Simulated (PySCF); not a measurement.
The PySCF input:
```python
from pyscf import gto, scf, mp

mol = gto.Mole()
mol.atom = '''
    C    -0.881858    0.008998   -0.074186
    O    -0.719743   -1.145473    0.456747
    O     0.058028    0.777845   -0.344421
    H    -1.875885    0.395557   -0.326715
    C     1.436644    0.478120   -0.100263
    H     1.824079    1.265800    0.549056
    H     1.576979   -0.502734    0.351032
    H     1.952118    0.543528   -1.060560
    H    -1.512292   -1.683829    0.635275
'''
mol.basis = 'def2-svp'
mol.charge = 0
mol.spin = 1
mol.verbose = 4
mol.build()

mf = scf.UHF(mol)
mf.kernel()

pt = mp.MP2(mf)
pt.kernel()
print('E(MP2) = %.10f' % pt.e_tot)
```

### Question
What does this run give for the SCF-reference Mulliken (on the basis functions themselves) charges in atom order, MP2 correlation energy, SCF-reference HOMO energy, total energy?

### Answer

The SCF-reference Mulliken (on the basis functions themselves) charges in atom order is C1 0.22, O2 -0.36, O3 -0.47, H4 0.02, C5 0.24, H6 0.03, H7 0.05, H8 0.03, H9 0.23. The MP2 correlation energy comes out as -0.6329 Eh and the SCF-reference HOMO energy is -5.96 eV. The total energy is -228.7255 Eh.

The molecule is the neutral radical made by adding an electron to protonated methyl formate, held at the cation's geometry and not relaxed. These values belong to the state on which the SCF converged, which isn't shown to be the lowest.
